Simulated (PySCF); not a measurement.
The scaffold NC-X carries different groups X. Isolated molecules, 0 K electronic values unless said otherwise. One relaxed conformer stands for each flexible species; it need not be the lowest. Strings in code marks are SMILES.

The numbers are results of B3LYP-D3(BJ)/def2-TZVP run with PySCF 2.14.0, not measurements. All candidates: neutral, multiplicity 1. B3LYP has the VWN-RPA correlation part, as in Gaussian. Delta-SCF ions had no search for a lower state. Excitations are Tamm–Dancoff values on a coarser integration grid. The basis has no diffuse functions, so Rydberg states are missing or too high.

```json
{
  "HOMO–LUMO gap": "9.71 eV",
  "S1 excitation (TDA)": "7.86 eV",
  "vertical ionisation energy (Delta-SCF)": "12.25 eV"
}
```

Task: Name which member has these values.
A. `N#CCC#N`
B. `CC#N`
C. `N#[C][GeH3]`
D. `CSC#N`

Result: B, `CC#N`. The others give `N#CCC#N`: 9.11 eV, 7.54 eV, 12.32 eV; `CSC#N`: 6.33 eV, 4.92 eV, 9.94 eV; `N#[C][GeH3]`: 8.96 eV, 7.21 eV, 12.01 eV
